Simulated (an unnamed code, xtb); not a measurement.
## Ligand exchange: BH3 + C3H6O3 → BH2(OH) + C3H6O2

Gas-phase species: BH3 (borane) `B`, singlet; C3H6O3 (methoxyacetic acid) `COCC(=O)O`, singlet; BH2(OH), singlet; C3H6O2 (methoxyacetaldehyde) `COCC=O`, singlet. The partners trade H for OH: B–H and C–OH bonds give way to B–OH and C–H.

Shapes, held fixed at every level: PBE0-D4/def2-TZVP. Flexible molecules stand in one conformer, not always the lowest. Programs: unnamed code, xtb 6.7.1. Electronic energies: no zero-point or thermal term.

Estimate ΔE of this reaction.

The highest level, CCSD(T)/CBS estimate, gives ΔE = -123.1 kJ/mol; the levels span -123.1 to -112.8. The column of differences is taken from that level and isn't an error. No measured value is set beside it here. The CBS estimate extrapolates MP2 from def2-TZVPP and def2-QZVPP and adds CCSD(T) − MP2 in the triple-zeta set, cores frozen.

```json
{"level": "GFN1-xTB", "kind": "semi-empirical", "ΔE (kJ/mol)": "-116.8", "less CCSD(T)/CBS estimate": "+6.3"}
{"level": "r2SCAN-D4/def2-TZVPP", "kind": "meta-GGA", "ΔE (kJ/mol)": "-112.8", "less CCSD(T)/CBS estimate": "+10.3"}
{"level": "B3LYP-D4/def2-TZVPP", "kind": "global hybrid", "ΔE (kJ/mol)": "-119.2", "less CCSD(T)/CBS estimate": "+3.9"}
{"level": "PBE0-D4/def2-TZVPP", "kind": "global hybrid", "ΔE (kJ/mol)": "-114.4", "less CCSD(T)/CBS estimate": "+8.7"}
{"level": "MP2/def2-TZVPP", "kind": "perturbation theory", "ΔE (kJ/mol)": "-121.4", "less CCSD(T)/CBS estimate": "+1.7"}
{"level": "CCSD(T)/def2-TZVPP", "kind": "coupled cluster or CI", "ΔE (kJ/mol)": "-121.2", "less CCSD(T)/CBS estimate": "+1.9"}
{"level": "CCSD/def2-TZVPP", "kind": "coupled cluster or CI", "ΔE (kJ/mol)": "-121.7", "less CCSD(T)/CBS estimate": "+1.4"}
{"level": "CCSD(T)/CBS estimate", "kind": "coupled cluster or CI", "ΔE (kJ/mol)": "-123.1", "less CCSD(T)/CBS estimate": "0.0"}
```

Time and hardware: 31 timed runs behind this, on 1 to 4 threads of various AMD EPYC, Arm Neoverse and Intel Xeon processors (where recorded). Of these: CCSD(T)/def2-TZVPP single point in the unnamed code (4 runs, 4 to 12 atoms), 0.85 s to 2.3 min each on 2 to 4 threads. The times give a sense of scale. Some hosts were shared, and the unnamed code was a development build.
